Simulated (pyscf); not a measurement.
F–SiH₂–F (SMILES F[SiH2]F) + HO–SiH₃ (SMILES O[SiH3]) → F–SiH₂–O–SiH₃ (SMILES F[SiH2]O[SiH3]) + HF (SMILES F), a four-centre exchange (singlet surface; F–Si, H–O broken, O–Si, F–H formed). PySCF, gas phase, ωB97X-D3(BJ)/def2-SVP geometries. Energies in kcal/mol from the separated reactants.

Small-basis levels: PySCF, no dispersion term, spherical d functions. 

### Question
In single points HF/3-21G puts the saddle at -3.2 kcal/mol and the reaction energy at +2.2 kcal/mol. Should these be trusted to within a few kcal/mol? Compare with ωB97M-D3(BJ)/def2-TZVP.

### Answer
ωB97M-D3(BJ)/def2-TZVP gives ΔE‡ = 18.8 kcal/mol and ΔE = +6.0 kcal/mol. HF/3-21G lies 22.0 kcal/mol under it in the barrier and 3.8 kcal/mol under it in the reaction energy, so on this step it does not hold to within 3.0 kcal/mol. At HF/3-21G this geometry lies under both the separated reactants and the separated products, so its ΔE‡ may be no barrier of that level. ωB97M-D3(BJ)/def2-TZVP has limits of its own. On the reactant side the descent ends in an adduct with a O–Si contact, 7.1 kcal/mol over the separated species and 10.3 kcal/mol under the saddle at ωB97X-D3(BJ)/def2-TZVP. On the product side the descent ends in a complex, 5.1 kcal/mol under the separated species and 18.2 kcal/mol under the saddle at ωB97X-D3(BJ)/def2-TZVP. What is counted as formed (O–Si) is already present as a longer contact in the reactant adduct; forming that adduct is a step of its own. This is the saddle that the search found; another between the same sides may lie lower.
